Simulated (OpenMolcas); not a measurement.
# C5H6 (SMILES C1=CC2CC12) at CCSD(T)/ANO-RCC-MB (DKH2)

What is the vertical electron affinity of C5H6 at CCSD(T)/ANO-RCC-MB (DKH2)? 

The calculation is run with OpenMolcas 26.06.

## Step 1: The system as given

C5H6 has 11 atoms, charge 0, and is taken as a singlet. SMILES: `C1=CC2CC12`. The coordinates come from a GFN2-xTB relaxation.

Bond lengths: C1–C2 1.331 Å, C2–C3 1.514 Å, C3–C4 1.506 Å, C1–C5 1.514 Å, C3–C5 1.509 Å, C4–C5 1.505 Å, C1–H6 1.073 Å, C2–H7 1.074 Å, C3–H8 1.075 Å, C4–H9 1.081 Å, C4–H10 1.082 Å, C5–H11 1.076 Å. Some angles: C1–C2–C3 93.4°, C2–C1–C5 93.4°, C2–C3–C4 107.4°, C2–C3–C5 86.6°, C4–C3–C5 59.9°, C3–C4–C5 60.2°, C1–C5–C3 86.6°, C1–C5–C4 107.4°, C3–C5–C4 59.9°, C1–C2–H7 135.1°.

## Step 2: The energy at CCSD(T)/ANO-RCC-MB (DKH2)

File input.xyz:

```xyz
11

C     -0.786060     0.266670    -1.052750
C     -0.834240    -0.933340    -0.479180
C      0.483590    -0.740670     0.241240
C      0.359150     0.502140     1.082050
C      0.537500     0.620810    -0.408060
H     -1.450680     0.841250    -1.669300
H     -1.553130    -1.730000    -0.442170
H      1.262350    -1.469460     0.374090
H     -0.595760     0.750580     1.523930
H      1.211150     0.761550     1.697100
H      1.366120     1.130480    -0.866950
```

File job.input:

```
* C5H6 CCSD(T)

&GATEWAY
 Coord=input.xyz
 Basis=ANO-RCC-MB
 Group=NoSym

&SEWARD

&SCF
 PrOrbitals=0

&RASSCF
 FileOrb=$Project.ScfOrb
 Spin=1
 Nactel=0 0 0
 Inactive=18
 Ras2=0
 OutOrbitals=Canonical
 OrbListing=Nothing

&MOTRA
 JobIph
 Frozen=5

&CCSDT
 CCT
 Triples=2
 Iterations=50
 Extrapolation=5 4
```

On the command line:

```sh
$ export MOLCAS_MEM=1860
$ pymolcas job.input > job.log
```

Standard output:

```text
--- Start Module: gateway ---
[...]
--- Stop Module: gateway /rc=_RC_ALL_IS_WELL_ ---
[...]
      Basis functions           31
[...]
       Convergence after   9 Iterations
[...]
::    Total SCF energy                               -192.5399978515
[...]
      Total spin, S                                     0.0000000000
[...]
      Number of active orbitals                  0
[...]
      Spin quantum number                      0.0
[...]
      Active orbitals                            0
[...]
      Number of CSFs                             1
[...]
      Number of root(s) required                 1
[...]
      Convergence after  4 iterations
[...]
      Natural orbitals and occupation numbers for root  1
      ************************************************************************************************************************
      *                                                    Final results                                                     *
      ************************************************************************************************************************
[...]
::    RASSCF root number  1 Total energy:   -192.53999785
[...]
      Total electronic charge=   36.000000
      Total            charge=   -0.000000
[...]
      Dipole Moment (debye):
      Origin of the operator (angstrom)=   -0.0400   -0.0473   -0.1026
                   X=  1.9989E-01               Y=  1.1650E-01               Z=  2.6303E-01           Total=  3.5031E-01
      Quadrupole Moment (debye*angstrom):
[...]
--- Start Module: motra ---
[...]
      *** WARNING: Default frozen orbitals is overwritten by user input.
      *** Default values:   5
[...]
--- Stop Module: motra /rc=_RC_ALL_IS_WELL_ ---
--- Start Module: ccsdt ---
[...]
      Convergence after                    14  Iterations
      Total energy (diff) :    -192.87063660      -0.00000005
[...]
 METHOD                       : CCSD+T(CCSD)+<T3(1)WT1> = CCSD(T)
[...]
       CCSD     =      -192.8706365980098
[...]
--- Stop Module: ccsdt /rc=_RC_ALL_IS_WELL_ ---
[...]
```

It took 5.4 s on 1 thread of Arm Neoverse V1, shared host; peak memory 0.41 GiB.

## Step 3: The doublet anion at the same level

input.xyz is that of step 2.

File job.input:

```
* C5H6 CCSD(T)

&GATEWAY
  Coord
  input.xyz
  Basis
  ANO-RCC-MB
  Group
  NoSym

&SEWARD

&SCF
  UHF
  Charge
  -1
  Spin
  2
  PrOrbitals
  0

&RASSCF
  FileOrb
  $Project.UnaOrb
  Spin
  2
  Nactel
  1 0 0
  Inactive
  18
  Ras2
  1
  OutOrbitals
  Canonical
  OrbListing
  Nothing

&MOTRA
  JobIph
  Frozen
  5

&CCSDT
  CCT
  Triples
  3
  Iterations
  50
  Extrapolation
  5 4
```

On the command line:

```sh
$ export MOLCAS_MEM=1860
$ pymolcas job.input > job.log
```

Standard output:

```text
--- Start Module: gateway ---
[...]
--- Stop Module: gateway /rc=_RC_ALL_IS_WELL_ ---
[...]
      Basis functions           31
[...]
       Convergence after  14 Iterations
[...]
::    Total SCF energy                               -192.4259499517
[...]
      Total spin, S                                     0.5051228838
[...]
      Number of active orbitals                  1
[...]
      Spin quantum number                      0.5
[...]
      Active orbitals                            1
[...]
      Number of CSFs                             1
[...]
      Number of root(s) required                 1
[...]
      Convergence after  6 iterations
[...]
      printout of CI-coefficients larger than  0.05 for root  1
      energy=    -192.423510
      conf/sym  1     Coeff  Weight
             1  u   1.00000 1.00000
      Natural orbitals and occupation numbers for root  1
      sym 1:   1.000000
      ************************************************************************************************************************
      *                                                    Final results                                                     *
[...]
::    RASSCF root number  1 Total energy:   -192.42350988
[...]
      Total electronic charge=   37.000000
      Total            charge=   -1.000000
[...]
      Dipole Moment (debye):
      Origin of the operator (angstrom)=   -0.0400   -0.0473   -0.1026
                   X=  2.0194E+00               Y=  7.0992E-01               Z=  1.6576E+00           Total=  2.7073E+00
      Center of Charge (angstrom)
[...]
--- Start Module: motra ---
[...]
      *** WARNING: Default frozen orbitals is overwritten by user input.
      *** Default values:   5
[...]
--- Stop Module: motra /rc=_RC_ALL_IS_WELL_ ---
--- Start Module: ccsdt ---
[...]
      Convergence after                    16  Iterations
      Total energy (diff) :    -192.71976707       0.00000004
[...]
 METHOD                       : CCSD+T(CCSD)+<T3(1)WT1>+<T3(1)UT2> = CCSD(T)
[...]
       CCSD     =      -192.7197670749722
[...]
--- Stop Module: ccsdt /rc=_RC_ALL_IS_WELL_ ---
[...]
```

Run time: 5.7 s. Hardware: 1 thread of Arm Neoverse V1, shared host; peak memory 0.41 GiB.

## Step 4: Summary of results

Level: CCSD(T)/ANO-RCC-MB (DKH2), 5 core orbitals frozen.

| quantity | value |
| --- | --- |
| singlet C5H6: total energy | -192.87444 Eh |
| singlet C5H6: dipole moment (mean-field density) | 0.35 D |
| singlet C5H6: HOMO energy (Hartree–Fock orbitals) | -10.40 eV |
| singlet C5H6: LUMO energy (Hartree–Fock orbitals) | 4.27 eV |
| singlet C5H6: HOMO–LUMO gap (Hartree–Fock orbitals) | 14.67 eV |
| singlet C5H6: correlation energy (5 core orbitals frozen) | -334.4 mEh |
| singlet C5H6: (T) correction | -3.80 mEh |
| doublet anion: total energy | -192.72401 Eh |
| doublet anion: (T) correction | -4.24 mEh |
| vertical electron affinity (to the doublet anion) | -4.093 eV |

What this shows: The anion lies 4.09 eV (395 kJ/mol) above the neutral: the electron isn't bound at this level, and such a value depends on the basis. Without diffuse functions anions come out too high. In a minimal basis such a difference can be off by several eV, whatever the method. The triples (singlet C5H6) make up 1.1 % of the correlation energy.
